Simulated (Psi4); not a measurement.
# CH2P2 (SMILES P#CP) at HF/def2-SVP (density fitting with cc-pvdz-jkfit, sweep point 2)

What is the vertical ionisation energy of CH2P2 at HF/def2-SVP (density fitting with cc-pvdz-jkfit, sweep point 2)? 

The results are computed with Psi4 1.11.

2 further runs of the same task are left out: 2 set aside as unsound or not needed.

## Step 1: The molecule

CH2P2 has 5 atoms, charge 0, and is taken as a singlet. SMILES: `P#CP`. The coordinates come from a GFN2-xTB relaxation.

Bond lengths: P1–C2 1.562 Å, C2–P3 1.749 Å, P3–H4 1.401 Å, P3–H5 1.401 Å. Angles: P1–C2–P3 172.2°, C2–P3–H4 96.0°, C2–P3–H5 95.9°, H4–P3–H5 92.6°.

## Step 2: A single-point energy at HF/def2-SVP (density fitting with cc-pvdz-jkfit, sweep point 2)

Input file job.dat:

```
memory 1600 MB

molecule mol {
  0 1
  P     -0.184270    -1.526160     1.855470
  C     -0.179400    -0.463280     0.711510
  P     -0.345190     0.838030    -0.445400
  H     -0.313860     0.025160    -1.585910
  H      1.022730     1.126250    -0.535670
  symmetry c1
}

set basis def2-SVP
set puream true
set scf_type df
set df_basis_scf cc-pvdz-jkfit

e_tot, wfn = energy("scf", return_wfn=True)
```

On the command line:

```
$ psi4 job.dat job.out -n 1
```

job.out:

```text
[...]
  Running in c1 symmetry.
[...]
  Nuclear repulsion =  112.277776165079032
[...]
  Multiplicity = 1
[...]
  Nalpha       = 19
  Nbeta        = 19
[...]
    Number of basis functions: 60
[...]
   @DF-RHF iter   1:  -720.14953003633491   -5.77311e-01   3.69640e-03 ADIIS/DIIS
[...]
   @DF-RHF iter  10:  -720.19906697575448   -8.92496e-08   4.79366e-07 DIIS
[...]
    Orbital Energies [Eh]
    ---------------------
    Doubly Occupied:
       1A    -79.939171     2A    -79.920710     3A    -11.273854
       4A     -7.509666     5A     -7.493767     6A     -5.408869
       7A     -5.408163     8A     -5.406852     9A     -5.390995
      10A     -5.390379    11A     -5.389971    12A     -0.984272
      13A     -0.863283    14A     -0.623082    15A     -0.549013
      16A     -0.484905    17A     -0.439296    18A     -0.374976
      19A     -0.341600
[...]
  @DF-RHF Final Energy:  -720.19906697575448
   => Energetics <=
    Nuclear Repulsion Energy =            112.2777761650790325
    One-Electron Energy =               -1218.5680321849458778
    Two-Electron Energy =                 386.0911890441123546
    Total Energy =                       -720.1990669757544765
[...]
 Multipole Moments:
 ------------------------------------------------------------------------------------
     Multipole            Electronic (a.u.)      Nuclear  (a.u.)        Total (a.u.)
 ------------------------------------------------------------------------------------
 L = 1.  Multiply by 2.5417464519 to convert [e a0] to [Debye]
 Dipole X            :         -0.9816276            1.1598559            0.1782283
 Dipole Y            :         -1.7216299            1.7243187            0.0026888
 Dipole Z            :          3.0850301           -3.3092193           -0.2241892
 Magnitude           :                                                    0.2864146
[...]
```

It took 1.5 s on 1 thread of Intel Xeon Platinum 8488C (Sapphire Rapids), shared host; peak memory 0.19 GiB.

## Step 3: The doublet cation, same level

Input file ch2p2.dat:

```
memory 1600 mb

molecule molecule1 {
  1 2
  P     -0.184270    -1.526160     1.855470
  C     -0.179400    -0.463280     0.711510
  P     -0.345190     0.838030    -0.445400
  H     -0.313860     0.025160    -1.585910
  H      1.022730     1.126250    -0.535670
  symmetry c1
}

set globals {
  reference    uhf
  puream       true
  scf_type     df
  df_basis_scf cc-pvdz-jkfit
  maxiter      150
}

result, w = energy('scf/def2-SVP', return_wfn=True)
```

On the command line:

```
$ psi4 -i ch2p2.dat -o ch2p2.out -n 1
```

ch2p2.out:

```text
[...]
  Running in c1 symmetry.
[...]
  Nuclear repulsion =  112.277776165079032
[...]
  Multiplicity = 2
[...]
  Nalpha       = 19
  Nbeta        = 18
[...]
    Number of basis functions: 60
[...]
   @DF-UHF iter   1:  -719.82477045489816   -2.52551e-01   3.78966e-03 ADIIS/DIIS
[...]
   @DF-UHF iter  23:  -719.89014925737797   -8.64687e-08   5.55390e-07 DIIS
[...]
   @S^2 Observed:                1.124035707E+00
[...]
    Orbital Energies [Eh]
    ---------------------
    Alpha Occupied:
       1A    -80.220977     2A    -80.170363     3A    -11.498732
       4A     -7.789560     5A     -7.743701     6A     -5.694533
       7A     -5.686361     8A     -5.685778     9A     -5.645862
      10A     -5.643086    11A     -5.637492    12A     -1.223498
      13A     -1.129582    14A     -0.859413    15A     -0.782321
      16A     -0.729458    17A     -0.700380    18A     -0.613562
      19A     -0.606507
    Alpha Virtual:
      20A     -0.139265    21A     -0.139080    22A     -0.041738
      23A     -0.033787    24A      0.015923    25A      0.071378
[...]
  @DF-UHF Final Energy:  -719.89014925737797
   => Energetics <=
    Nuclear Repulsion Energy =            112.2777761650790325
    One-Electron Energy =               -1209.0399505071823114
    Two-Electron Energy =                 376.8720250847252373
    Total Energy =                       -719.8901492573779706
  UHF NO Occupations:
  HONO-2 :   17  A 1.9218513
  HONO-1 :   18  A 1.8877037
[...]
 Multipole Moments:
 ------------------------------------------------------------------------------------
     Multipole            Electronic (a.u.)      Nuclear  (a.u.)        Total (a.u.)
 ------------------------------------------------------------------------------------
 L = 1.  Multiply by 2.5417464519 to convert [e a0] to [Debye]
 Dipole X            :         -1.1104807            1.1598559            0.0493752
 Dipole Y            :         -1.1194627            1.7243187            0.6048560
 Dipole Z            :          2.6129698           -3.3092193           -0.6962496
 Magnitude           :                                                    0.9236082
[...]
```

It took 1.7 s on 1 thread of Intel Xeon Platinum 8488C (Sapphire Rapids), shared host; peak memory 0.19 GiB.

## Step 4: What came out

At HF/def2-SVP (density fitting with cc-pvdz-jkfit, sweep point 2):

```
                                          quantity          value
                       singlet CH2P2: total energy  -720.19907 Eh
                      singlet CH2P2: dipole moment         0.73 D
                        singlet CH2P2: HOMO energy       -9.30 eV
                        singlet CH2P2: LUMO energy        1.89 eV
                      singlet CH2P2: HOMO–LUMO gap       11.18 eV
                      doublet cation: total energy  -719.89015 Eh
doublet cation: HOMO energy (highest over α and β)      -16.50 eV
 doublet cation: LUMO energy (lowest over α and β)       -7.64 eV
                              doublet cation: ⟨S²⟩          1.124
vertical ionisation energy (to the doublet cation)       8.406 eV
```

In words: Removing an electron at fixed nuclei costs 8.41 eV (811 kJ/mol). −ε(HOMO) before ionisation, 9.30 eV, is 0.89 eV above this ionisation energy. ⟨S²⟩ (doublet cation) is 1.12 where a pure doublet has 0.75: the reference is spin-contaminated.
